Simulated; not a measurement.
# Hg: stress in a strained cell

Aim: deform Hg (x and y strained by -2 %, z held) and compute stress, forces and field gradients with LAPW, PAW and all-electron datasets made for the crystal.

Method: DFT PBE, scalar-relativistic.

1 further run of the same task is left out (set aside as unsound or not needed).

**1. Starting point**

It takes space group Im-3m (No. 229, cubic). The conventional cell has a = 3.892 Å, b = 3.892 Å, c = 3.892 Å, α = 90.00°, β = 90.00°, γ = 90.00°. Hg (site symmetry m-3m) is surrounded by 8 Hg at 3.37 Å.

Structure file:

```xyz
1
Lattice="-1.9459 1.9459 1.9459 1.9459 -1.9459 1.9459 1.9459 1.9459 -1.9459" Properties=species:S:1:pos:R:3 pbc="T T T"
Hg    0.0000    0.0000    0.0000
```

**2. After the deformation**

Space group Im-3m before, I4/mmm after.

**3. Full-potential LAPW**

The input, input.yaml:

```yaml
crystal:
  lattice:
    - [-1.9069389105, 1.9069389105, 1.9458560311]
    - [1.9069389105, -1.9069389105, 1.9458560311]
    - [1.9069389105, 1.9069389105, -1.9458560311]
  atoms:
    - { symbol: Hg, position: [0.0, 0.0, 0.0] }
kpoints:
  mp_grid: { grid: [16, 16, 16] }
scf:
  occupations: { method: fermi_dirac, width: 0.05 }
hamiltonian:
  xc: pbe
  pseudopotentials: { kind: all_electron, lapw: { basis_error: 0.00025 } }
output:
  forces: true
  stress: true
  eigenvalues: true
```

Output, cut to the lines that bear on the results:

```text
LAPW: plane waves up to 7.346 Å⁻¹, error target 2.5e-4 eV per atom; small_component_spin mean_spin; Hg in spheres of 1.663 Å, 34 of its electrons in bands, Dirac shells []
[...]
Pseudopotentials: kind: all_electron
Pseudopotential: Hg, LAPW, valence charge 34, Koelling and Harmon's equation, gaussian nucleus
Functional definition: PBE
[...]
Crystal: 1 atoms, lattice volume = 28.304 Å³
Basis set: ecut = 205.58859553139646 eV, 193 PW (Γ), exchange–correlation at level 2
Bands: 21, of which v1, the nominal top of the filled ones, is band 17 counted from 1 (16 counted from 0)
Symmetry: 16 space group operations
Space group: I4/mmm (ITA 139), of the structure as read, at distance tolerance 3.0e-5 Å
k-points: 349 of 4096
[...]
SCF iter   1: F=—  HF=-533829.869064 eV  |F-HF|=—  |Δ(HF+E_count)|=         —  Δρ=4.84e-3  dr2=5.34e-3  ethr=1.56e-5  ⟨swp⟩=3.7  Hψ=49090  notcnv=0
[...]
SCF iter   6: F=-533829.853201 eV  HF=-533829.853201 eV  |F-HF|=2.34e-8  |Δ(HF+E_count)|=   3.07e-6  Δρ=5.41e-6  dr2=6.70e-9  ethr=4.24e-9  ⟨swp⟩=3.0  Hψ=23179  notcnv=0
[...]
SCF converged after 6 iterations
Free energy (F): -533829.853201 eV
[...]
E sigma→0 (E₀):  -533829.852162 eV
Entropy (-TS):   -0.002079 eV (-2.079 meV/atom)
Fermi energy:    14.098344 eV
[...]
--- Forces (eV/Å), atoms counted from 1 ---
  atom   1  Hg    -0.00000000    -0.00000000     0.00000000
[...]
--- Stress (GPa, compression-positive) ---
        0.235504       0.000000      -0.000000
        0.000000       0.235504      -0.000000
       -0.000000      -0.000000       0.463851
  P = ⅓ Tr σ = 0.3116 GPa (3.116 kbar)
--- Band table (eV; the first three rows and the last of 349) ---
  k-point 0: bands = ["-100.2128", "-78.1921", "-78.1913", "-78.1913", "-78.1913", "-78.1907", "-78.1907", "-78.1906", "-48.6495", "-48.6495", "-48.6489", "6.4885", "7.5623", "7.5623", "7.6014", "8.1784", "8.2202", "27.9473", "28.0384", "28.0384", "28.0626"]
[...]
```

Run time: 40 s. Hardware: 1 thread, shared host.

This run gives: pressure 0.31 GPa; no gap.

**4. PAW with frozen cores**

input.yaml, as its differences from that of step 3:

```diff
@@ -13,3 +13,3 @@
   xc: pbe
-  pseudopotentials: { kind: all_electron, lapw: { basis_error: 0.00025 } }
+  pseudopotentials: { kind: paw }
 output:
@@ -18 +18,2 @@
   eigenvalues: true
+  efg: { contact_densities: true }
```

Output, cut to the lines that bear on the results:

```text
Hg: output.efg is read without spin–orbit coupling, which moves field gradients at and beside such atoms by some per cent and up to a factor of two; PAW files take it under magnetization.noncollinear and magnetization.spin_orbit
[...]
Pseudopotentials: kind: paw
Pseudopotential: Hg, paw, valence charge 20, recommended cutoff 420 eV (normal)
[... 1 set-up line as earlier in the session ...]
[...]
Crystal: 1 atoms, lattice volume = 28.304 Å³
Basis set: ecut = 420 eV, 555 PW (Γ), exchange–correlation on 48×48×48 points (8 copies of the dense FFT grid, shifted against one another)
Bands: 14, of which v1, the nominal top of the filled ones, is band 10 counted from 1 (9 counted from 0)
[... 2 set-up lines as earlier in the session ...]
k-points: 349 of 4096
[...]
SCF converged after 6 iterations
Free energy (F): -13813.453571 eV
[...]
E sigma→0 (E₀):  -13813.452531 eV
Entropy (-TS):   -0.002080 eV (-2.080 meV/atom)
Fermi energy:    11.479463 eV
[...]
--- Forces (eV/Å), atoms counted from 1 ---
  atom   1  Hg     0.00000000     0.00000000     0.00000000
[...]
--- Stress (GPa, compression-positive) ---
        0.250308       0.000000      -0.000000
        0.000000       0.250308      -0.000000
        0.000000       0.000000       0.477739
  P = ⅓ Tr σ = 0.3261 GPa (3.261 kbar)
--- PAW observables at the nuclei: V_zz in 10²¹ V/m², potentials from the cell's mean, atoms counted from 1 ---
  atom   1  Hg V_zz =    -0.345556   η = 0.0000   by run symmetry: allowed
            electrostatic potential = -16792.432801 V   contact ρ = 14129722.029993 e/Å³
--- Band table (eV; the first three rows and the last of 349) ---
  k-point 0: bands = ["-102.8263", "-51.2657", "-51.2657", "-51.2652", "3.8690", "4.9434", "4.9434", "4.9826", "5.5597", "5.6015", "25.3316", "25.4219", "25.4219", "25.4439"]
[...]
```

It took 7.6 s on 1 thread, shared host.

In short: pressure 0.33 GPa; no gap; Vzz Hg -0.35 (η = 0.00) (10²¹ V/m²).

**5. All-electron PAW on datasets made for the crystal**

input.yaml, as its differences from that of step 4:

```diff
@@ -13,3 +13,3 @@
   xc: pbe
-  pseudopotentials: { kind: paw }
+  pseudopotentials: { kind: all_electron, datasets: crystal }
 output:
```

Output, cut to the lines that bear on the results:

```text
[...]
Hg: output.efg is read without spin–orbit coupling, which moves field gradients at and beside such atoms by some per cent and up to a factor of two; PAW files take it under magnetization.noncollinear and magnetization.spin_orbit
[...]
[... 1 set-up line as earlier in the session ...]
Pseudopotential: Hg, paw, valence charge 12, recommended cutoff 260 eV (normal), Koelling and Harmon's equation, gaussian nucleus
[... 1 set-up line as earlier in the session ...]
[...]
Crystal: 1 atoms, lattice volume = 28.304 Å³
Basis set: ecut = 260 eV, 257 PW (Γ), exchange–correlation on 36×36×36 points (8 copies of the dense FFT grid, shifted against one another)
Bands: 10, of which v1, the nominal top of the filled ones, is band 6 counted from 1 (5 counted from 0)
[... 2 set-up lines as earlier in the session ...]
k-points: 349 of 4096
[...]
In the spheres:  the bands' charges fall short by 5.4e-7 e at most (sound up to 1e-3)
Fermi energy:    14.098368 eV
[...]
  The terms above E_closure are by the made datasets' own strengths, without shells solved beside the bands.
--- Forces (eV/Å), atoms counted from 1 ---
  atom   1  Hg     0.00000000    -0.00000000     0.00000000
[...]
--- Stress (GPa, compression-positive) ---
        0.236322      -0.000000       0.000000
       -0.000000       0.236322       0.000000
        0.000000      -0.000000       0.464860
  P = ⅓ Tr σ = 0.3125 GPa (3.125 kbar)
--- PAW observables at the nuclei: V_zz in 10²¹ V/m², potentials from the cell's mean, atoms counted from 1 ---
  atom   1  Hg V_zz =    -0.346064   η = 0.0000   by run symmetry: allowed
            electrostatic potential = -16792.392384 V   contact ρ = 14120999.962186 e/Å³
--- Band table (eV; the first three rows and the last of 349) ---
  k-point 0: bands = ["6.4885", "7.5624", "7.5624", "7.6016", "8.1785", "8.2203", "27.9474", "28.0385"]
[...]
```

Wall time 15 s (1 thread, shared host).

This run gives: pressure 0.31 GPa; no gap; Vzz Hg -0.35 (η = 0.00) (10²¹ V/m²).

**6. Stress and forces compared**

Stress (GPa, compression positive):

```
          method    xx    yy    zz    yz    xz    xy
            LAPW  0.24  0.24  0.46  0.00  0.00  0.00
             PAW  0.25  0.25  0.48  0.00  0.00  0.00
crystal datasets  0.24  0.24  0.46  0.00  0.00  0.00
```

| method | pressure (GPa) | Vzz Hg (10²¹ V/m²) | SCF cycles, all passes | time |
| --- | --- | --- | --- | --- |
| LAPW | 0.31 | – | 6 | 40 s |
| PAW | 0.33 | -0.35 | 6 | 7.6 s |
| crystal datasets | 0.31 | -0.35 | 8 | 15 s |

**7. What came out**

| quantity | value |
| --- | --- |
| pressure | LAPW 0.31, PAW 0.33, crystal datasets 0.31 GPa |
| largest shear or deviatoric stress (LAPW) | 0.15 GPa |

What this shows: The largest part of the stress beyond the pressure is 0.15 GPa in size, in the zz component. No run of the undeformed cell stands beside it, so the pressure holds what the given cell had before the change. Crystal datasets: stress within 0.01 GPa of LAPW. Spin-orbit coupling is left out, though the cell holds Hg; in elements this heavy it can shift bands and gaps by tenths of an eV.
